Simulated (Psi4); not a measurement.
**B3LYP/def2-SVP (sweep point 5) run of NO2F (SMILES O=[N+]([O-])F)**

Aim: the vertical singlet–triplet gap of NO2F at B3LYP/def2-SVP (sweep point 5), from 2 runs. Input form: a Python script.

The results are computed with Psi4 1.11.

4 further runs of the same task are left out: 4 set aside as unsound or not needed.

**1. The molecule**

The species is NO2F (4 atoms), meant as a singlet with charge 0. SMILES: `O=[N+]([O-])F`. Geometry: relaxed at GFN2-xTB.

Bond lengths: O1–N2 1.145 Å, N2–O3 1.145 Å. Angles: O1–N2–O3 140.2°. A long bond or contact: N2–F4 1.545 Å.

**2. A single-point energy at B3LYP/def2-SVP (sweep point 5)**

The input, run.py:

```python
import psi4

psi4.set_memory(1600000000)
psi4.set_num_threads(1)
psi4.set_output_file('run.log', False)

molecule = psi4.geometry("""
O      0.35666691     0.88051789     2.10829185
N      0.20732185    -0.18564669     0.23058438
O      0.89860257    -2.01098985    -0.70492454
F     -1.46259133     1.31611866    -1.63395169
units bohr
symmetry c1
""")

psi4.set_options(dict(basis='def2-SVP', puream=True, scf_type='pk', dft_radial_points=75, dft_spherical_points=302))

E, wfn = psi4.energy('B3LYP', return_wfn=True)
print(f'total energy {E:.8f} hartree = {E * 27.211386:.5f} eV')
for k, v in sorted(psi4.core.scalar_variables().items()):
    print(f'{k:45s} {v:18.10f}')
```

The run is started by

```bash
$ python run.py
```

run.log:

```text
[...]
  Running in c1 symmetry.
[...]
  Nuclear repulsion =  123.467880134202574
[...]
  Multiplicity = 1
[...]
  Nalpha       = 16
  Nbeta        = 16
[...]
    Number of basis functions: 56
[...]
   @RKS iter   1:  -304.47547820137925    9.91972e-02   1.28168e-02 DIIS/ADIIS
[...]
   @RKS iter   9:  -304.64639834443750   -2.23567e-08   2.63885e-07 DIIS
[...]
    Orbital Energies [Eh]
    ---------------------
    Doubly Occupied:
       1A    -24.689092     2A    -19.262808     3A    -19.262790
       4A    -14.674527     5A     -1.363489     6A     -1.205264
       7A     -1.141979     8A     -0.689448     9A     -0.648310
      10A     -0.633268    11A     -0.597137    12A     -0.436217
      13A     -0.408881    14A     -0.405267    15A     -0.397141
      16A     -0.367866
[...]
  @RKS Final Energy:  -304.64639834443750
   => Energetics <=
    Nuclear Repulsion Energy =            123.4678801342025736
    One-Electron Energy =                -663.8728198434386059
    Two-Electron Energy =                 263.6125636133014041
    DFT Exchange-Correlation Energy =     -27.8540222485028899
    Empirical Dispersion Energy =           0.0000000000000000
    VV10 Nonlocal Energy =                  0.0000000000000000
    Total Energy =                       -304.6463983444375003
[...]
 Multipole Moments:
 ------------------------------------------------------------------------------------
     Multipole            Electronic (a.u.)      Nuclear  (a.u.)        Total (a.u.)
 ------------------------------------------------------------------------------------
 L = 1.  Multiply by 2.5417464519 to convert [e a0] to [Debye]
 Dipole X            :         -0.4408504            0.6963496            0.2554992
 Dipole Y            :          0.3972857           -0.6266305           -0.2293448
 Dipole Z            :         -0.4931686            0.7779552            0.2847866
 Magnitude           :                                                    0.4460743
[...]
```

The script printed:

```text
total energy -304.64639834 hartree = -8289.85074 eV
CURRENT ENERGY                                   -304.6463983444
CURRENT REFERENCE ENERGY                         -304.6463983444
DD SOLVATION ENERGY                                 0.0000000000
DFT FUNCTIONAL TOTAL ENERGY                      -304.6463983444
DFT TOTAL ENERGY                                 -304.6463983444
DFT VV10 ENERGY                                     0.0000000000
DFT XC ENERGY                                     -27.8540222485
GRID ELECTRONS ALPHA                               16.0000012361
GRID ELECTRONS BETA                                16.0000012361
GRID ELECTRONS TOTAL                               32.0000024723
NUCLEAR REPULSION ENERGY                          123.4678801342
ONE-ELECTRON ENERGY                              -663.8728198434
PCM POLARIZATION ENERGY                             0.0000000000
PE ENERGY                                           0.0000000000
SCF ITERATION ENERGY                             -304.6463983444
SCF ITERATIONS                                      9.0000000000
SCF TOTAL ENERGY                                 -304.6463983444
TWO-ELECTRON ENERGY                               263.6125636133
XC GRID RADIAL POINTS                              75.0000000000
XC GRID SPHERICAL POINTS                          302.0000000000
XC GRID TOTAL POINTS                            85045.0000000000
```

Wall time 4.5 s (1 thread of Intel Xeon Platinum 8259CL at 2.50GHz (Skylake/Cascade Lake), shared host); peak memory 0.34 GiB.

**3. The triplet, same level**

The input, fno2.py:

```python
import psi4

psi4.set_memory('1600 MB')
psi4.set_num_threads(1)
psi4.core.set_output_file('fno2.out', False)

mol = psi4.geometry("""
0 3
O      0.35666691     0.88051789     2.10829185
N      0.20732185    -0.18564669     0.23058438
O      0.89860257    -2.01098985    -0.70492454
F     -1.46259133     1.31611866    -1.63395169
units au
symmetry c1
""")

psi4.set_options({
    'basis': 'def2-SVP',
    'reference': 'uks',
    'puream': True,
    'scf_type': 'pk',
    'dft_radial_points': 75,
    'dft_spherical_points': 302,
    'maxiter': 150,
})

E = psi4.energy("b3lyp")
print(f'b3lyp energy: {E:.10f} Eh')
for k, v in sorted(psi4.core.scalar_variables().items()):
    print(f'{k:45s} {v:18.10f}')
```

The run is started by

```bash
$ python fno2.py
```

fno2.out:

```text
[...]
  Running in c1 symmetry.
[...]
  Nuclear repulsion =  123.467880134202574
[...]
  Multiplicity = 3
[...]
  Nalpha       = 17
  Nbeta        = 15
[...]
    Number of basis functions: 56
[...]
   @UKS iter   1:  -304.38222780790068    1.92448e-01   8.25435e-03 DIIS/ADIIS
[...]
   @UKS iter  12:  -304.46130532102597   -1.40583e-08   5.89891e-07 DIIS
[...]
   @S^2 Observed:                2.020805577E+00
[...]
    Orbital Energies [Eh]
    ---------------------
    Alpha Occupied:
       1A    -24.716123     2A    -19.276691     3A    -19.276634
       4A    -14.575856     5A     -1.358851     6A     -1.208670
       7A     -1.160410     8A     -0.696447     9A     -0.650621
      10A     -0.647730    11A     -0.605449    12A     -0.476885
      13A     -0.441491    14A     -0.426683    15A     -0.424021
      16A     -0.414261    17A     -0.183033
    Alpha Virtual:
      18A     -0.047695    19A      0.213384    20A      0.487715
      21A      0.495327    22A      0.629015    23A      0.692820
      24A      0.712909    25A      0.810940    26A      0.848426
[...]
  @UKS Final Energy:  -304.46130532102597
   => Energetics <=
    Nuclear Repulsion Energy =            123.4678801342025736
    One-Electron Energy =                -663.8680534365405492
    Two-Electron Energy =                 263.8305402194836802
    DFT Exchange-Correlation Energy =     -27.8916722381717008
    Empirical Dispersion Energy =           0.0000000000000000
    VV10 Nonlocal Energy =                  0.0000000000000000
    Total Energy =                       -304.4613053210259750
[...]
 Multipole Moments:
 ------------------------------------------------------------------------------------
     Multipole            Electronic (a.u.)      Nuclear  (a.u.)        Total (a.u.)
 ------------------------------------------------------------------------------------
 L = 1.  Multiply by 2.5417464519 to convert [e a0] to [Debye]
 Dipole X            :         -0.5072213            0.6963496            0.1891282
 Dipole Y            :          0.4560744           -0.6266305           -0.1705561
 Dipole Z            :         -0.5659646            0.7779552            0.2119906
 Magnitude           :                                                    0.3313591
[...]
```

The script printed:

```text
b3lyp energy: -304.4613053210 Eh
CURRENT ENERGY                                   -304.4613053210
CURRENT REFERENCE ENERGY                         -304.4613053210
DD SOLVATION ENERGY                                 0.0000000000
DFT FUNCTIONAL TOTAL ENERGY                      -304.4613053210
DFT TOTAL ENERGY                                 -304.4613053210
DFT VV10 ENERGY                                     0.0000000000
DFT XC ENERGY                                     -27.8916722382
GRID ELECTRONS ALPHA                               17.0000016114
GRID ELECTRONS BETA                                15.0000014195
GRID ELECTRONS TOTAL                               32.0000030309
NUCLEAR REPULSION ENERGY                          123.4678801342
ONE-ELECTRON ENERGY                              -663.8680534365
PCM POLARIZATION ENERGY                             0.0000000000
PE ENERGY                                           0.0000000000
SCF ITERATION ENERGY                             -304.4613053210
SCF ITERATIONS                                     12.0000000000
SCF TOTAL ENERGY                                 -304.4613053210
TWO-ELECTRON ENERGY                               263.8305402195
XC GRID RADIAL POINTS                              75.0000000000
XC GRID SPHERICAL POINTS                          302.0000000000
XC GRID TOTAL POINTS                            85045.0000000000
```

Wall time 7.2 s (1 thread of Intel Xeon Platinum 8259CL at 2.50GHz (Skylake/Cascade Lake), shared host); peak memory 0.34 GiB.

**4. Results**

At B3LYP/def2-SVP (sweep point 5):

| quantity | value |
| --- | --- |
| singlet: total energy | -304.64640 Eh |
| singlet: dipole moment | 1.13 D |
| singlet: HOMO energy | -10.01 eV |
| singlet: LUMO energy | -2.55 eV |
| singlet: HOMO–LUMO gap | 7.46 eV |
| triplet: total energy | -304.46131 Eh |
| triplet: dipole moment | 0.84 D |
| triplet: HOMO energy (highest over α and β) | -4.98 eV |
| triplet: ⟨S²⟩ | 2.021 |
| vertical energy of the triplet above the singlet | 5.037 eV |

At this shape the triplet lies 5.04 eV (116 kcal/mol) above the singlet.
